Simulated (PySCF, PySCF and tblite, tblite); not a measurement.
# (CH3CH2)2CHF (C₅H₁₁F): conformers and averaged spectra, part 2 of 4

PySCF and tblite. Atoms count from 0. Earlier steps stand in the parts before.

### Step 10. Shieldings, conformer 1: WP04/pcSseg-1 in chloroform

The job: settings as JSON, then the geometry in Å.

```
{"job": {"xc": "WP04", "basis": "pcSseg-1", "solvent": "chloroform", "kind": "nmr", "pop": true}, "charge": 0, "multiplicity": 1}
C      2.159772    -0.496547     0.302473
C      1.273699    -0.124263    -0.875108
C     -0.209684    -0.326366    -0.628098
F     -0.872834    -0.117769    -1.828236
C     -0.815759     0.590023     0.416053
C     -2.313504     0.394039     0.581068
H      1.985953     0.153058     1.174131
H      1.986231    -1.536804     0.623162
H      3.223414    -0.407700     0.037117
H      1.539170    -0.732917    -1.754803
H      1.435905     0.927588    -1.166596
H     -0.394621    -1.381003    -0.343132
H     -0.299324     0.417307     1.374589
H     -0.595693     1.632257     0.125194
H     -2.830581     0.555352    -0.375651
H     -2.547839    -0.628455     0.918531
H     -2.731303     1.094230     1.319312
```

Standard output:

```text
coarse grid: 13336 points
cycle   1  E = -303.7368347781  dE =  2.457e-01  |g| = 9.044e-01  |ddm| = 3.440e+00
cycle   2  E = -303.6200808335  dE =  1.168e-01  |g| = 1.235e+00  |ddm| = 1.458e+00
cycle   3  E = -303.8902897979  dE = -2.702e-01  |g| = 1.233e-01  |ddm| = 9.051e-01
cycle   4  E = -303.8928209336  dE = -2.531e-03  |g| = 4.206e-02  |ddm| = 1.019e-01
cycle   5  E = -303.8932099062  dE = -3.890e-04  |g| = 4.822e-03  |ddm| = 3.254e-02
cycle   6  E = -303.8932139488  dE = -4.043e-06  |g| = 2.192e-03  |ddm| = 4.541e-03
final grid: 126736 points
cycle   7  E = -303.9562549714  dE = -6.350e-05  |g| = 1.070e-02  |ddm| = 2.942e-02
cycle   8  E = -303.9562303811  dE =  2.459e-05  |g| = 1.571e-02  |ddm| = 1.742e-02
cycle   9  E = -303.9562796745  dE = -4.929e-05  |g| = 1.311e-03  |ddm| = 1.035e-02
cycle  10  E = -303.9562799602  dE = -2.858e-07  |g| = 2.663e-04  |ddm| = 9.433e-04
cycle  11  E = -303.9562799730  dE = -1.276e-08  |g| = 4.540e-05  |ddm| = 1.681e-04
cycle  12  E = -303.9562799734  dE = -3.851e-10  |g| = 2.097e-05  |ddm| = 5.054e-05
converged SCF energy = -303.9562799734

GIAO shielding tensors (ppm)
atom      isotropic    diamagn.    paramagn.     s11        s22        s33       span
  0 C      159.652     248.577     -88.925    152.315    155.159    171.483     19.167
  1 C      139.706     249.533    -109.827    123.783    138.262    157.073     33.291
  2 C       72.711     248.647    -175.936     36.241     59.831    122.061     85.820
  3 F      383.546     479.747     -96.201    371.310    377.281    402.045     30.735
  4 C      141.572     252.027    -110.455    130.736    138.538    155.442     24.706
  5 C      158.795     246.054     -87.259    146.751    157.740    171.895     25.144
  6 H       30.754      31.849      -1.095     26.269     30.378     35.616      9.347
  7 H       30.773      30.659       0.114     27.031     28.865     36.424      9.392
  8 H       30.461      27.255       3.206     26.433     27.711     37.240     10.807
  9 H       29.782      30.208      -0.426     25.437     29.278     34.632      9.195
 10 H       30.151      31.934      -1.783     26.858     29.540     34.056      7.197
 11 H       27.468      33.592      -6.124     25.774     27.180     29.449      3.675
 12 H       30.092      34.160      -4.068     24.732     31.176     34.369      9.637
 13 H       30.269      33.006      -2.737     26.140     30.510     34.156      8.016
 14 H       30.182      29.306       0.876     25.616     29.708     35.222      9.606
 15 H       30.683      29.796       0.887     26.848     28.626     36.575      9.727
 16 H       30.491      27.679       2.811     26.336     27.987     37.149     10.813
```

It took 22 s on 1 thread of Arm Neoverse V1, shared host; peak memory 1 GiB.

Key values: HOMO -10.05 eV, LUMO 0.18 eV; dipole 2.34 D.

### Step 11. Single-point energy, conformer 1: PBE0/def2-TZVP in chloroform

The job, as its differences from that of step 10:

```diff
@@ -1,2 +1,2 @@
-{"job": {"xc": "WP04", "basis": "pcSseg-1", "solvent": "chloroform", "kind": "nmr", "pop": true}, "charge": 0, "multiplicity": 1}
+{"job": {"xc": "PBE0", "basis": "def2-TZVP", "solvent": "chloroform", "kind": "sp"}, "charge": 0, "multiplicity": 1}
 C      2.159772    -0.496547     0.302473
```

Standard output:

```text
coarse grid: 13336 points
cycle   1  E = -296.7278443635  dE =  3.395e-01  |g| = 5.612e-01  |ddm| = 2.706e+00
cycle   2  E = -296.7006009614  dE =  2.724e-02  |g| = 7.215e-01  |ddm| = 1.025e+00
cycle   3  E = -296.7899543448  dE = -8.935e-02  |g| = 6.979e-02  |ddm| = 6.279e-01
cycle   4  E = -296.7906112896  dE = -6.569e-04  |g| = 3.505e-02  |ddm| = 6.067e-02
cycle   5  E = -296.7908605233  dE = -2.492e-04  |g| = 3.328e-03  |ddm| = 2.487e-02
cycle   6  E = -296.7908625603  dE = -2.037e-06  |g| = 8.470e-04  |ddm| = 2.792e-03
final grid: 126736 points
cycle   7  E = -296.7819966380  dE = -8.874e-05  |g| = 8.356e-03  |ddm| = 6.762e-02
cycle   8  E = -296.7819895603  dE =  7.078e-06  |g| = 1.023e-02  |ddm| = 1.217e-02
cycle   9  E = -296.7820126862  dE = -2.313e-05  |g| = 1.169e-03  |ddm| = 6.670e-03
cycle  10  E = -296.7820128661  dE = -1.799e-07  |g| = 3.499e-04  |ddm| = 1.111e-03
cycle  11  E = -296.7820128862  dE = -2.014e-08  |g| = 3.814e-05  |ddm| = 2.722e-04
cycle  12  E = -296.7820128865  dE = -2.841e-10  |g| = 1.409e-05  |ddm| = 4.643e-05
converged SCF energy = -296.7820128865
```

It took 19 s on 1 thread of Arm Neoverse V1, shared host; peak memory 0.96 GiB.

In short: HOMO -8.75 eV, LUMO 1.44 eV; dipole 2.16 D.

### Step 12. Shieldings, conformer 2: WP04/pcSseg-1 in chloroform

The job: settings as JSON, then the geometry in Å.

```
{"job": {"xc": "WP04", "basis": "pcSseg-1", "solvent": "chloroform", "kind": "nmr", "pop": false}, "charge": 0, "multiplicity": 1}
C      2.464150    -0.275979    -0.663044
C      1.248251    -0.535001     0.210281
C     -0.017544     0.107769    -0.320199
F      0.201505     1.472904    -0.453292
C     -1.232193    -0.101504     0.561591
C     -2.477919     0.594574     0.040024
H      2.326705    -0.690422    -1.674617
H      2.639692     0.804438    -0.766931
H      3.369815    -0.730291    -0.235089
H      1.424490    -0.154356     1.231089
H      1.064940    -1.618204     0.309257
H     -0.228439    -0.272709    -1.339150
H     -1.403542    -1.187164     0.654713
H     -0.987714     0.263318     1.574116
H     -2.766605     0.210692    -0.951569
H     -3.332157     0.448951     0.717370
H     -2.300434     1.675014    -0.060001
```

Standard output:

```text
coarse grid: 13336 points
cycle   1  E = -303.7351711262  dE =  2.456e-01  |g| = 9.101e-01  |ddm| = 3.444e+00
cycle   2  E = -303.6097116709  dE =  1.255e-01  |g| = 1.259e+00  |ddm| = 1.434e+00
cycle   3  E = -303.8906238686  dE = -2.809e-01  |g| = 1.322e-01  |ddm| = 8.910e-01
cycle   4  E = -303.8936112987  dE = -2.987e-03  |g| = 4.141e-02  |ddm| = 1.056e-01
cycle   5  E = -303.8939881964  dE = -3.769e-04  |g| = 5.127e-03  |ddm| = 3.208e-02
cycle   6  E = -303.8939933815  dE = -5.185e-06  |g| = 1.324e-03  |ddm| = 4.269e-03
final grid: 126736 points
cycle   7  E = -303.9574405606  dE = -6.277e-05  |g| = 1.021e-02  |ddm| = 3.297e-02
cycle   8  E = -303.9574200624  dE =  2.050e-05  |g| = 1.470e-02  |ddm| = 1.642e-02
cycle   9  E = -303.9574636798  dE = -4.362e-05  |g| = 1.342e-03  |ddm| = 9.358e-03
cycle  10  E = -303.9574639777  dE = -2.980e-07  |g| = 2.667e-04  |ddm| = 9.414e-04
cycle  11  E = -303.9574639902  dE = -1.249e-08  |g| = 4.108e-05  |ddm| = 1.704e-04
cycle  12  E = -303.9574639905  dE = -2.989e-10  |g| = 1.894e-05  |ddm| = 4.212e-05
converged SCF energy = -303.9574639905

GIAO shielding tensors (ppm)
atom      isotropic    diamagn.    paramagn.     s11        s22        s33       span
  0 C      158.642     246.011     -87.368    146.829    157.390    171.709     24.880
  1 C      139.204     250.774    -111.570    126.640    133.610    157.361     30.721
  2 C       73.058     248.976    -175.917     39.756     64.235    115.184     75.427
  3 F      397.169     481.671     -84.501    368.112    388.818    434.579     66.467
  4 C      139.195     250.797    -111.601    126.568    133.683    157.334     30.765
  5 C      158.659     246.055     -87.396    146.898    157.389    171.690     24.792
  6 H       30.631      29.495       1.137     26.844     28.630     36.420      9.575
  7 H       30.204      29.945       0.260     25.704     29.835     35.074      9.370
  8 H       30.518      26.911       3.607     26.379     27.974     37.202     10.823
  9 H       30.087      32.722      -2.635     25.893     30.512     33.855      7.962
 10 H       30.280      32.438      -2.158     25.558     30.390     34.892      9.334
 11 H       27.491      34.114      -6.622     25.429     27.187     29.858      4.428
 12 H       30.281      32.451      -2.170     25.569     30.375     34.900      9.332
 13 H       30.087      32.740      -2.654     25.890     30.516     33.854      7.964
 14 H       30.631      29.521       1.110     26.845     28.626     36.422      9.577
 15 H       30.520      26.960       3.560     26.380     27.976     37.205     10.825
 16 H       30.203      29.982       0.222     25.694     29.851     35.065      9.371
```

Run time: 21 s. Hardware: 1 thread of Arm Neoverse V1, shared host; peak memory 1 GiB.

This run: HOMO -10.10 eV, LUMO 0.12 eV; dipole 2.25 D.

### Step 13. Single-point energy, conformer 2: PBE0/def2-TZVP in chloroform

The job, as its differences from that of step 12:

```diff
@@ -1,2 +1,2 @@
-{"job": {"xc": "WP04", "basis": "pcSseg-1", "solvent": "chloroform", "kind": "nmr", "pop": false}, "charge": 0, "multiplicity": 1}
+{"job": {"xc": "PBE0", "basis": "def2-TZVP", "solvent": "chloroform", "kind": "sp"}, "charge": 0, "multiplicity": 1}
 C      2.464150    -0.275979    -0.663044
```

Standard output:

```text
coarse grid: 13336 points
cycle   1  E = -296.7267759556  dE =  3.390e-01  |g| = 5.661e-01  |ddm| = 2.690e+00
cycle   2  E = -296.6969994739  dE =  2.978e-02  |g| = 7.358e-01  |ddm| = 8.842e-01
cycle   3  E = -296.7902055000  dE = -9.321e-02  |g| = 7.459e-02  |ddm| = 5.166e-01
cycle   4  E = -296.7910139229  dE = -8.084e-04  |g| = 3.384e-02  |ddm| = 6.154e-02
cycle   5  E = -296.7912429251  dE = -2.290e-04  |g| = 3.702e-03  |ddm| = 2.247e-02
cycle   6  E = -296.7912455443  dE = -2.619e-06  |g| = 5.113e-04  |ddm| = 3.057e-03
final grid: 126736 points
cycle   7  E = -296.7828210710  dE = -8.504e-05  |g| = 8.206e-03  |ddm| = 6.636e-02
cycle   8  E = -296.7828160159  dE =  5.055e-06  |g| = 9.556e-03  |ddm| = 1.245e-02
cycle   9  E = -296.7828372693  dE = -2.125e-05  |g| = 1.044e-03  |ddm| = 6.420e-03
cycle  10  E = -296.7828374023  dE = -1.330e-07  |g| = 3.654e-04  |ddm| = 8.124e-04
cycle  11  E = -296.7828374227  dE = -2.038e-08  |g| = 3.496e-05  |ddm| = 2.498e-04
cycle  12  E = -296.7828374230  dE = -2.395e-10  |g| = 6.880e-06  |ddm| = 4.001e-05
converged SCF energy = -296.7828374230
```

Wall time 18 s (1 thread of Arm Neoverse V1, shared host); peak memory 0.96 GiB.

This run: HOMO -8.84 eV, LUMO 1.39 eV; dipole 2.11 D.

### Step 14. Shieldings, conformer 3: WP04/pcSseg-1 in chloroform

The job: settings as JSON, then the geometry in Å.

```
{"job": {"xc": "WP04", "basis": "pcSseg-1", "solvent": "chloroform", "kind": "nmr", "pop": false}, "charge": 0, "multiplicity": 1}
C     -2.397008    -0.018515     0.286025
C     -0.955373     0.462030     0.256074
C     -0.076525    -0.374541    -0.653526
F     -0.108246    -1.689068    -0.205787
C      1.375490     0.063478    -0.745150
C      2.135462     0.001776     0.570902
H     -3.006388     0.579028     0.979806
H     -2.862380     0.046687    -0.710769
H     -2.444425    -1.069147     0.607336
H     -0.532082     0.442189     1.273990
H     -0.901659     1.510009    -0.085608
H     -0.514123    -0.379491    -1.669781
H      1.868155    -0.588256    -1.485492
H      1.401510     1.082755    -1.166582
H      3.203633     0.215059     0.418534
H      1.756610     0.729136     1.305120
H      2.050352    -1.001098     1.014999
```

Standard output:

```text
coarse grid: 13336 points
cycle   1  E = -303.7343695376  dE =  2.420e-01  |g| = 9.121e-01  |ddm| = 3.439e+00
cycle   2  E = -303.6050610983  dE =  1.293e-01  |g| = 1.266e+00  |ddm| = 1.458e+00
cycle   3  E = -303.8908414442  dE = -2.858e-01  |g| = 1.271e-01  |ddm| = 9.131e-01
cycle   4  E = -303.8935149142  dE = -2.673e-03  |g| = 4.406e-02  |ddm| = 1.046e-01
cycle   5  E = -303.8939372130  dE = -4.223e-04  |g| = 5.562e-03  |ddm| = 3.434e-02
cycle   6  E = -303.8939433561  dE = -6.143e-06  |g| = 1.566e-03  |ddm| = 4.925e-03
final grid: 126736 points
cycle   7  E = -303.9558230762  dE = -5.962e-05  |g| = 1.138e-02  |ddm| = 3.332e-02
cycle   8  E = -303.9557955673  dE =  2.751e-05  |g| = 1.672e-02  |ddm| = 1.874e-02
cycle   9  E = -303.9558510141  dE = -5.545e-05  |g| = 1.377e-03  |ddm| = 1.076e-02
cycle  10  E = -303.9558513430  dE = -3.289e-07  |g| = 2.412e-04  |ddm| = 9.711e-04
cycle  11  E = -303.9558513534  dE = -1.046e-08  |g| = 4.067e-05  |ddm| = 1.615e-04
cycle  12  E = -303.9558513537  dE = -2.988e-10  |g| = 1.867e-05  |ddm| = 4.319e-05
converged SCF energy = -303.9558513537

GIAO shielding tensors (ppm)
atom      isotropic    diamagn.    paramagn.     s11        s22        s33       span
  0 C      158.350     246.136     -87.786    146.439    156.701    171.909     25.470
  1 C      142.910     251.828    -108.918    128.211    144.484    156.036     27.825
  2 C       74.497     247.665    -173.168     40.103     62.668    120.719     80.616
  3 F      398.087     481.370     -83.284    376.502    394.432    423.327     46.825
  4 C      140.979     249.875    -108.896    129.636    137.800    155.502     25.866
  5 C      162.616     247.914     -85.298    155.234    161.691    170.923     15.689
  6 H       30.487      27.739       2.748     26.302     28.041     37.119     10.817
  7 H       30.638      29.065       1.574     26.868     28.464     36.584      9.716
  8 H       30.258      30.034       0.224     25.720     29.835     35.220      9.499
  9 H       29.826      34.112      -4.286     24.884     30.891     33.702      8.818
 10 H       30.484      32.922      -2.438     25.526     30.524     35.403      9.878
 11 H       27.198      32.396      -5.199     25.414     26.367     29.812      4.398
 12 H       29.684      30.081      -0.396     25.280     28.662     35.110      9.830
 13 H       30.272      31.682      -1.410     26.697     28.680     35.438      8.741
 14 H       30.687      27.374       3.313     26.517     28.048     37.497     10.981
 15 H       30.563      31.640      -1.077     25.999     30.092     35.597      9.598
 16 H       30.395      30.869      -0.474     26.020     29.837     35.328      9.308
```

It took 21 s on 1 thread of Arm Neoverse V1, shared host; peak memory 1 GiB.

This run: HOMO -10.01 eV, LUMO 0.07 eV; dipole 2.25 D.

### Step 15. Single-point energy, conformer 3: PBE0/def2-TZVP in chloroform

The job, as its differences from that of step 14:

```diff
@@ -1,2 +1,2 @@
-{"job": {"xc": "WP04", "basis": "pcSseg-1", "solvent": "chloroform", "kind": "nmr", "pop": false}, "charge": 0, "multiplicity": 1}
+{"job": {"xc": "PBE0", "basis": "def2-TZVP", "solvent": "chloroform", "kind": "sp"}, "charge": 0, "multiplicity": 1}
 C     -2.397008    -0.018515     0.286025
```

Standard output:

```text
coarse grid: 13336 points
cycle   1  E = -296.7250599248  dE =  3.361e-01  |g| = 5.681e-01  |ddm| = 2.712e+00
cycle   2  E = -296.6939581098  dE =  3.110e-02  |g| = 7.405e-01  |ddm| = 9.208e-01
cycle   3  E = -296.7890384903  dE = -9.508e-02  |g| = 7.164e-02  |ddm| = 5.445e-01
cycle   4  E = -296.7897447205  dE = -7.062e-04  |g| = 3.482e-02  |ddm| = 6.024e-02
cycle   5  E = -296.7899859544  dE = -2.412e-04  |g| = 3.937e-03  |ddm| = 2.389e-02
cycle   6  E = -296.7899889899  dE = -3.035e-06  |g| = 6.259e-04  |ddm| = 3.559e-03
final grid: 126736 points
cycle   7  E = -296.7813632349  dE = -9.068e-05  |g| = 8.837e-03  |ddm| = 6.513e-02
cycle   8  E = -296.7813559064  dE =  7.328e-06  |g| = 1.066e-02  |ddm| = 1.361e-02
cycle   9  E = -296.7813818482  dE = -2.594e-05  |g| = 1.116e-03  |ddm| = 7.061e-03
cycle  10  E = -296.7813820046  dE = -1.564e-07  |g| = 3.906e-04  |ddm| = 9.514e-04
cycle  11  E = -296.7813820283  dE = -2.374e-08  |g| = 4.325e-05  |ddm| = 2.850e-04
cycle  12  E = -296.7813820287  dE = -3.716e-10  |g| = 1.132e-05  |ddm| = 5.610e-05
converged SCF energy = -296.7813820287
```

It took 18 s on 1 thread of Arm Neoverse V1, shared host; peak memory 0.95 GiB.

This run: HOMO -8.70 eV, LUMO 1.33 eV; dipole 2.10 D.

### Step 16. Shieldings, conformer 4: WP04/pcSseg-1 in chloroform

The job: settings as JSON, then the geometry in Å.

```
{"job": {"xc": "WP04", "basis": "pcSseg-1", "solvent": "chloroform", "kind": "nmr", "pop": false}, "charge": 0, "multiplicity": 1}
C      1.847250     0.450134     0.504299
C      1.074408    -0.773498     0.038013
C     -0.019298    -0.472108    -0.972989
F      0.576696     0.028370    -2.121435
C     -1.078676     0.522102    -0.531984
C     -1.864376     0.084861     0.693177
H      1.222386     1.132436     1.100510
H      2.705336     0.161098     1.128174
H      2.231228     1.012905    -0.359119
H      0.625641    -1.303487     0.894356
H      1.762822    -1.491023    -0.436976
H     -0.511176    -1.421683    -1.255719
H     -0.594418     1.495927    -0.353430
H     -1.757007     0.672699    -1.387002
H     -1.228541     0.024695     1.589709
H     -2.674946     0.794065     0.914518
H     -2.324326    -0.905464     0.545988
```

Standard output:

```text
coarse grid: 13336 points
cycle   1  E = -303.7340294068  dE =  2.442e-01  |g| = 9.080e-01  |ddm| = 3.440e+00
cycle   2  E = -303.6119116978  dE =  1.221e-01  |g| = 1.245e+00  |ddm| = 1.483e+00
cycle   3  E = -303.8889578661  dE = -2.770e-01  |g| = 1.162e-01  |ddm| = 9.271e-01
cycle   4  E = -303.8910802454  dE = -2.122e-03  |g| = 4.575e-02  |ddm| = 9.953e-02
cycle   5  E = -303.8915335321  dE = -4.533e-04  |g| = 5.650e-03  |ddm| = 3.685e-02
cycle   6  E = -303.8915398152  dE = -6.283e-06  |g| = 1.973e-03  |ddm| = 5.901e-03
final grid: 126736 points
cycle   7  E = -303.9549513334  dE = -6.445e-05  |g| = 1.152e-02  |ddm| = 3.399e-02
cycle   8  E = -303.9549216346  dE =  2.970e-05  |g| = 1.699e-02  |ddm| = 1.946e-02
cycle   9  E = -303.9549803838  dE = -5.875e-05  |g| = 1.378e-03  |ddm| = 1.154e-02
cycle  10  E = -303.9549806891  dE = -3.052e-07  |g| = 3.338e-04  |ddm| = 1.026e-03
cycle  11  E = -303.9549807094  dE = -2.036e-08  |g| = 4.975e-05  |ddm| = 2.432e-04
cycle  12  E = -303.9549807099  dE = -4.885e-10  |g| = 1.863e-05  |ddm| = 5.367e-05
converged SCF energy = -303.9549807099

GIAO shielding tensors (ppm)
atom      isotropic    diamagn.    paramagn.     s11        s22        s33       span
  0 C      163.487     248.501     -85.014    157.278    161.959    171.223     13.945
  1 C      144.234     251.004    -106.770    135.372    140.429    156.901     21.529
  2 C       74.604     247.519    -172.914     36.233     58.381    129.200     92.967
  3 F      383.668     479.221     -95.552    340.796    381.177    429.032     88.237
  4 C      144.245     250.565    -106.320    125.864    146.441    160.431     34.567
  5 C      160.259     249.094     -88.834    152.727    156.436    171.614     18.888
  6 H       30.605      32.360      -1.755     26.008     30.401     35.405      9.396
  7 H       30.708      28.267       2.441     26.560     27.966     37.599     11.039
  8 H       30.469      30.427       0.043     26.096     29.569     35.744      9.648
  9 H       30.116      33.163      -3.047     26.728     29.041     34.579      7.851
 10 H       29.842      30.189      -0.347     25.485     28.576     35.466      9.981
 11 H       27.137      31.615      -4.479     24.958     26.999     29.454      4.496
 12 H       29.934      33.292      -3.359     26.993     29.726     33.082      6.090
 13 H       29.964      30.241      -0.277     25.503     29.257     35.132      9.630
 14 H       30.798      32.545      -1.746     26.245     30.720     35.430      9.184
 15 H       30.504      28.222       2.282     26.472     27.675     37.365     10.893
 16 H       30.842      30.280       0.562     27.097     28.674     36.755      9.658
```

Wall time 21 s (1 thread of Arm Neoverse V1, shared host); peak memory 1 GiB.

Key values: HOMO -10.01 eV, LUMO 0.01 eV; dipole 2.35 D.

### Step 17. Single-point energy, conformer 4: PBE0/def2-TZVP in chloroform

The job, as its differences from that of step 16:

```diff
@@ -1,2 +1,2 @@
-{"job": {"xc": "WP04", "basis": "pcSseg-1", "solvent": "chloroform", "kind": "nmr", "pop": false}, "charge": 0, "multiplicity": 1}
+{"job": {"xc": "PBE0", "basis": "def2-TZVP", "solvent": "chloroform", "kind": "sp"}, "charge": 0, "multiplicity": 1}
 C      1.847250     0.450134     0.504299
```

Standard output:

```text
coarse grid: 13336 points
cycle   1  E = -296.7255484610  dE =  3.400e-01  |g| = 5.643e-01  |ddm| = 2.742e+00
cycle   2  E = -296.6963714931  dE =  2.918e-02  |g| = 7.290e-01  |ddm| = 1.096e+00
cycle   3  E = -296.7884199970  dE = -9.205e-02  |g| = 6.562e-02  |ddm| = 6.797e-01
cycle   4  E = -296.7889488600  dE = -5.289e-04  |g| = 3.595e-02  |ddm| = 6.045e-02
cycle   5  E = -296.7892083191  dE = -2.595e-04  |g| = 3.941e-03  |ddm| = 2.828e-02
cycle   6  E = -296.7892115415  dE = -3.222e-06  |g| = 6.082e-04  |ddm| = 3.797e-03
final grid: 126736 points
cycle   7  E = -296.7810138088  dE = -9.981e-05  |g| = 8.820e-03  |ddm| = 9.146e-02
cycle   8  E = -296.7810058562  dE =  7.953e-06  |g| = 1.072e-02  |ddm| = 1.636e-02
cycle   9  E = -296.7810322348  dE = -2.638e-05  |g| = 1.202e-03  |ddm| = 7.493e-03
cycle  10  E = -296.7810324224  dE = -1.876e-07  |g| = 4.177e-04  |ddm| = 1.369e-03
cycle  11  E = -296.7810324493  dE = -2.692e-08  |g| = 6.010e-05  |ddm| = 4.340e-04
cycle  12  E = -296.7810324501  dE = -7.769e-10  |g| = 1.296e-05  |ddm| = 6.882e-05
converged SCF energy = -296.7810324501
```

It took 18 s on 1 thread of Arm Neoverse V1, shared host; peak memory 0.95 GiB.

Key values: HOMO -8.72 eV, LUMO 1.26 eV; dipole 2.15 D.

(Part 2 of 4 ends here.)
